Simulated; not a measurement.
Born–Oppenheimer molecular dynamics of CH₅B (7 atoms, charge 0, multiplicity 1). It starts from a relaxed structure.

These are results of an electronic-structure code, RKS BHLYP-D4/def2-SVP, not measurements.

```
ensemble        : NVT, Nosé–Hoover chain
time step       : 1 fs
steps asked     : 250
set temperature : 200 K
thermostat      : time constant 100 fs, chain length 3 (defaults)
seed            : 374637
```

Frames 20 fs apart, positions in Å, forces in eV/Å.

Velocities at 0 fs (Å/ps):

```
B 1.70 0.58 -2.64
H 1.32 -5.58 -5.65
H -11.10 11.76 21.49
C 0.05 1.20 -0.50
H -29.84 -12.59 3.23
H 5.75 -9.33 10.21
H 14.99 -4.79 5.02
```

```xyz
7
Properties=species:S:1:pos:R:3:forces:R:3 time_fs=0 energy_less_start_eV=0.000 T=200
B -0.018 0.018 -0.014 0.00 0.00 0.00
H 0.005 0.242 1.167 0.00 0.00 0.00
H 1.011 -0.301 -0.547 0.00 0.00 0.00
C -1.355 0.056 -0.806 0.00 0.00 0.00
H -1.761 -0.964 -0.684 0.00 0.00 0.00
H -2.109 0.732 -0.395 0.00 0.00 0.00
H -1.248 0.217 -1.881 0.00 0.00 0.00
7
Properties=species:S:1:pos:R:3:forces:R:3 time_fs=20 energy_less_start_eV=0.067 T=103
B -0.013 0.012 -0.003 0.38 0.18 -0.90
H -0.037 0.199 1.185 0.14 -0.15 -0.05
H 1.055 -0.158 -0.608 -0.61 0.02 0.63
C -1.358 0.042 -0.811 0.51 1.16 -0.07
H -1.836 -0.908 -0.668 -0.58 -0.81 0.25
H -2.021 0.826 -0.423 -0.11 -0.27 0.13
H -1.286 0.203 -1.889 0.27 -0.13 0.00
7
Properties=species:S:1:pos:R:3:forces:R:3 time_fs=40 energy_less_start_eV=0.115 T=38
B -0.013 0.021 -0.018 -1.18 0.10 0.38
H -0.067 0.015 1.176 0.12 0.13 0.18
H 1.002 -0.134 -0.547 1.13 -0.11 -0.50
C -1.355 0.053 -0.802 0.61 1.56 -0.92
H -1.747 -0.905 -0.561 -0.95 -1.16 0.38
H -2.062 0.848 -0.519 0.05 -0.43 0.38
H -1.282 0.106 -1.894 0.22 -0.10 0.09
7
Properties=species:S:1:pos:R:3:forces:R:3 time_fs=60 energy_less_start_eV=0.092 T=82
B -0.026 0.016 -0.018 1.43 0.08 0.29
H 0.001 0.126 1.199 -0.23 -0.12 -0.42
H 1.100 -0.078 -0.531 -0.85 0.02 0.17
C -1.351 0.032 -0.806 -0.22 1.64 -0.71
H -1.886 -0.883 -0.631 -0.56 -0.64 0.27
H -1.975 0.880 -0.439 0.13 -0.66 0.09
H -1.298 0.192 -1.896 0.30 -0.32 0.32
7
Properties=species:S:1:pos:R:3:forces:R:3 time_fs=80 energy_less_start_eV=0.064 T=142
B -0.024 0.015 -0.013 0.40 0.20 -0.45
H 0.028 0.089 1.157 -0.26 0.03 0.76
H 1.040 -0.102 -0.540 0.15 -0.10 -0.26
C -1.346 0.048 -0.805 -1.14 0.64 -0.79
H -1.854 -0.907 -0.592 0.01 0.02 0.00
H -2.081 0.832 -0.479 0.65 -0.60 0.03
H -1.278 0.142 -1.913 0.19 -0.18 0.72
7
Properties=species:S:1:pos:R:3:forces:R:3 time_fs=100 energy_less_start_eV=0.082 T=138
B -0.014 0.021 -0.025 -0.48 -0.06 1.08
H -0.101 0.111 1.199 0.33 0.03 -0.63
H 1.026 -0.217 -0.548 0.30 0.03 -0.07
C -1.343 0.059 -0.802 -1.41 -0.07 -0.79
H -1.808 -0.948 -0.572 0.49 0.61 -0.26
H -2.132 0.761 -0.421 0.83 -0.41 -0.24
H -1.277 0.150 -1.917 -0.06 -0.12 0.91
7
Properties=species:S:1:pos:R:3:forces:R:3 time_fs=120 energy_less_start_eV=0.091 T=153
B -0.005 0.022 -0.001 -0.16 -0.36 -0.99
H 0.003 0.312 1.158 0.20 -0.03 0.13
H 1.018 -0.320 -0.603 -0.50 0.24 0.59
C -1.363 0.045 -0.812 -0.29 -0.24 0.37
H -1.855 -0.970 -0.726 0.67 0.72 -0.23
H -2.118 0.717 -0.343 0.47 -0.16 -0.53
H -1.190 0.269 -1.889 -0.40 -0.16 0.66
7
Properties=species:S:1:pos:R:3:forces:R:3 time_fs=140 energy_less_start_eV=0.091 T=179
B -0.019 0.016 -0.010 -0.70 0.29 -0.27
H 0.095 0.420 1.098 -0.02 0.08 0.41
H 0.923 -0.474 -0.519 0.53 -0.26 -0.27
C -1.367 0.066 -0.809 0.94 -1.07 0.80
H -1.639 -1.020 -0.772 0.00 0.43 -0.27
H -2.165 0.593 -0.294 -0.19 0.39 -0.44
H -1.154 0.309 -1.855 -0.56 0.14 0.04
7
Properties=species:S:1:pos:R:3:forces:R:3 time_fs=160 energy_less_start_eV=0.111 T=175
B -0.017 0.023 -0.023 0.39 -0.10 1.20
H 0.117 0.513 1.123 -0.22 -0.26 -1.01
H 0.973 -0.558 -0.422 -0.34 0.21 -0.18
C -1.372 0.051 -0.801 1.36 -0.69 0.35
H -1.697 -0.983 -0.926 -0.10 -0.33 0.08
H -2.123 0.588 -0.269 -0.80 0.67 -0.01
H -1.168 0.370 -1.814 -0.28 0.50 -0.43
7
Properties=species:S:1:pos:R:3:forces:R:3 time_fs=180 energy_less_start_eV=0.140 T=153
B -0.020 0.023 -0.005 -0.08 -0.90 -1.40
H 0.159 0.598 0.975 0.14 0.69 1.17
H 0.905 -0.571 -0.495 0.02 -0.03 0.11
C -1.364 0.036 -0.783 0.88 -0.37 0.08
H -1.736 -0.923 -1.094 -0.17 -1.01 0.29
H -2.146 0.585 -0.334 -1.06 0.76 0.47
H -1.147 0.416 -1.764 0.26 0.85 -0.72
7
Properties=species:S:1:pos:R:3:forces:R:3 time_fs=200 energy_less_start_eV=0.123 T=190
B -0.018 0.010 -0.008 0.11 0.81 0.32
H 0.181 0.759 0.957 -0.04 -0.62 -0.58
H 0.840 -0.727 -0.402 0.17 -0.01 0.16
C -1.357 0.047 -0.786 0.53 -0.64 -0.54
H -1.630 -0.943 -1.121 -0.22 -0.73 0.14
H -2.184 0.497 -0.314 -1.12 0.62 0.90
H -1.292 0.530 -1.754 0.57 0.57 -0.40
7
Properties=species:S:1:pos:R:3:forces:R:3 time_fs=220 energy_less_start_eV=0.057 T=300
B -0.015 0.012 -0.024 -0.16 0.21 0.42
H 0.189 0.864 0.814 0.04 -0.12 -0.20
H 0.873 -0.762 -0.250 -0.06 -0.05 -0.11
C -1.372 0.017 -0.780 1.13 0.25 -0.86
H -1.689 -0.927 -1.226 -0.05 0.10 -0.10
H -2.161 0.530 -0.286 -0.93 0.19 0.76
H -1.133 0.750 -1.598 0.02 -0.58 0.08
```

Of the whole run (250 fs, mean temperature of the second half 181 K): The conserved energy stayed within 1.3 meV per atom of its start (net change 0.96 meV per atom), so the integration is sound. A run of 0.25 ps of so small a system gives no equilibrium averages.

The run took 3.5 min on 1 thread of Arm Neoverse V2 (shared host), peak memory 0.09 GiB.
